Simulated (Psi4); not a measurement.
**CH4NO (SMILES CN[O]) at UMN15/cc-pVTZ-DK (sfX2C, sweep point 2)**

Aim: the vertical ionisation energy of CH4NO at UMN15/cc-pVTZ-DK (sfX2C, sweep point 2), from 2 runs. 

The calculation is run with Psi4 1.11.

**1. The molecule**

CH4NO: 7 atoms, total charge 0, spin state doublet. SMILES: `CN[O]`. The shape is that of a GFN2-xTB optimisation.

Bond lengths: C1–N2 1.433 Å, N2–O3 1.274 Å, C1–H4 1.096 Å, C1–H5 1.089 Å, C1–H6 1.091 Å, N2–H7 1.020 Å. Angles: C1–N2–O3 122.3°, C1–N2–H7 117.9°, O3–N2–H7 117.6°, N2–C1–H4 111.4°, N2–C1–H5 108.2°, N2–C1–H6 109.7°, H4–C1–H5 108.8°, H4–C1–H6 108.6°, H5–C1–H6 110.1°.

**2. The energy at UMN15/cc-pVTZ-DK (sfX2C, sweep point 2)**

Input file input.in:

```
memory 1.6 GB

molecule geom {
  0 2
  C      0.61438776     0.59292047    -0.81152399
  N     -0.62712451    -0.89438848     1.08011076
  O     -2.84711807    -1.77547328     0.77376726
  H      0.42197584     2.61904703    -0.42715369
  H     -0.25433824     0.17721852    -2.62925155
  H      2.62050211     0.11924172    -0.86114819
  H      0.07171511    -0.83858487     2.87519940
  units bohr
  symmetry c1
}

set {
  basis                cc-pVTZ-DK
  reference            uks
  puream               true
  scf_type             pk
  dft_radial_points    99
  dft_spherical_points 590
  maxiter              150
  relativistic         x2c
}

energy("mn15")
```

Command:

```bash
$ psi4 input.in input.out -n 1
```

input.out, shortened:

```text
[...]
  Running in c1 symmetry.
[...]
  Nuclear repulsion =   76.794418491726560
[...]
  Multiplicity = 2
[...]
  Nalpha       = 13
  Nbeta        = 12
[...]
    Number of basis functions: 146
[...]
    WARNING: The X2C and Dirac Hamiltonians have substatially different eigenvalues!
             This is probably caused by the recontraction of the basis set.
[...]
   @UKS iter   1:  -170.23028809975861   -3.15644e-01   4.16710e-03 ADIIS/DIIS
[...]
   @UKS iter   9:  -170.39862910330646   -4.58590e-07   8.28839e-07 DIIS
[...]
   @S^2 Observed:                7.526096475E-01
[...]
    Orbital Energies [Eh]
    ---------------------
    Alpha Occupied:
       1A    -18.852597     2A    -14.207470     3A    -10.095968
       4A     -1.137629     5A     -0.873505     6A     -0.718263
       7A     -0.575672     8A     -0.529145     9A     -0.515883
      10A     -0.451126    11A     -0.432645    12A     -0.322064
      13A     -0.241968
    Alpha Virtual:
      14A      0.078659    15A      0.108127    16A      0.142169
      17A      0.146111    18A      0.189402    19A      0.248081
      20A      0.295181    21A      0.307722    22A      0.378431
      23A      0.429504    24A      0.473735    25A      0.484949
[...]
  @UKS Final Energy:  -170.39862910330646
   => Energetics <=
    Nuclear Repulsion Energy =             76.7944184917265602
    One-Electron Energy =                -383.7176869441714189
    Two-Electron Energy =                 149.3375185755391499
    DFT Exchange-Correlation Energy =     -12.8128792264007476
    Empirical Dispersion Energy =           0.0000000000000000
    VV10 Nonlocal Energy =                  0.0000000000000000
    Total Energy =                       -170.3986291033064617
[...]
 Multipole Moments:
 ------------------------------------------------------------------------------------
     Multipole            Electronic (a.u.)      Nuclear  (a.u.)        Total (a.u.)
 ------------------------------------------------------------------------------------
 L = 1.  Multiply by 2.5417464519 to convert [e a0] to [Debye]
 Dipole X            :         -2.2030985            3.3131453            1.1100468
 Dipole Y            :         -1.7795436            2.3951197            0.6155761
 Dipole Z            :          1.3551257           -1.2376387            0.1174870
 Magnitude           :                                                    1.2747318
[...]
```

It took 84 s on 1 thread of Intel Xeon 6975P-C (Granite Rapids), shared host; peak memory 1.2 GiB.

**3. The singlet cation**

Input file ch4no.in:

```
memory 1.6 GB

molecule molecule1 {
  1 1
  C      0.61438776     0.59292047    -0.81152399
  N     -0.62712451    -0.89438848     1.08011076
  O     -2.84711807    -1.77547328     0.77376726
  H      0.42197584     2.61904703    -0.42715369
  H     -0.25433824     0.17721852    -2.62925155
  H      2.62050211     0.11924172    -0.86114819
  H      0.07171511    -0.83858487     2.87519940
  units bohr
  symmetry c1
}

set {
  puream true
  scf_type pk
  dft_radial_points 99
  dft_spherical_points 590
  relativistic x2c
}

E, wfn = energy("mn15/cc-pVTZ-DK", return_wfn=True)
```

Command:

```bash
$ psi4 -i ch4no.in -o ch4no.out -n 1
```

ch4no.out, shortened:

```text
[...]
  Running in c1 symmetry.
[...]
  Nuclear repulsion =   76.794418491726560
[...]
  Multiplicity = 1
[...]
  Nalpha       = 12
  Nbeta        = 12
[...]
    Number of basis functions: 146
[...]
    WARNING: The X2C and Dirac Hamiltonians have substatially different eigenvalues!
             This is probably caused by the recontraction of the basis set.
[...]
   @RKS iter   1:  -169.97725875753071   -6.26149e-02   3.33976e-03 DIIS/ADIIS
[...]
   @RKS iter   9:  -170.08014963298169   -1.75122e-07   7.46479e-07 DIIS
[...]
    Orbital Energies [Eh]
    ---------------------
    Doubly Occupied:
       1A    -19.245175     2A    -14.603522     3A    -10.355543
       4A     -1.486137     5A     -1.188122     6A     -1.016182
       7A     -0.883499     8A     -0.830887     9A     -0.820113
      10A     -0.708490    11A     -0.694749    12A     -0.653484
[...]
  @RKS Final Energy:  -170.08014963298169
   => Energetics <=
    Nuclear Repulsion Energy =             76.7944184917265602
    One-Electron Energy =                -375.7533780452346264
    Two-Electron Energy =                 141.4584402409526547
    DFT Exchange-Correlation Energy =     -12.5796303204262845
    Empirical Dispersion Energy =           0.0000000000000000
    VV10 Nonlocal Energy =                  0.0000000000000000
    Total Energy =                       -170.0801496329816871
[...]
 Multipole Moments:
 ------------------------------------------------------------------------------------
     Multipole            Electronic (a.u.)      Nuclear  (a.u.)        Total (a.u.)
 ------------------------------------------------------------------------------------
 L = 1.  Multiply by 2.5417464519 to convert [e a0] to [Debye]
 Dipole X            :         -2.1335423            3.3131453            1.1796030
 Dipole Y            :         -1.7685031            2.3951197            0.6266166
 Dipole Z            :          1.5168173           -1.2376387            0.2791786
 Magnitude           :                                                    1.3645704
[...]
```

Run time: 63 s. Hardware: 1 thread of Intel Xeon 6975P-C (Granite Rapids), shared host; peak memory 1.2 GiB.

**4. Summary of results**

Level: UMN15/cc-pVTZ-DK (sfX2C, sweep point 2).

| quantity | value |
| --- | --- |
| doublet CH4NO: total energy | -170.39863 Eh |
| doublet CH4NO: dipole moment | 3.24 D |
| doublet CH4NO: HOMO energy (highest over α and β) | -6.58 eV |
| doublet CH4NO: LUMO energy (lowest over α and β) | -0.54 eV |
| doublet CH4NO: ⟨S²⟩ | 0.753 |
| singlet cation: total energy | -170.08015 Eh |
| singlet cation: HOMO energy | -17.78 eV |
| singlet cation: LUMO energy | -10.72 eV |
| singlet cation: HOMO–LUMO gap | 7.06 eV |
| vertical ionisation energy (to the singlet cation) | 8.666 eV |

In words: Removing an electron at fixed nuclei costs 8.67 eV (200 kcal/mol). Only the singlet of the ionised species was computed; a triplet could lie lower.
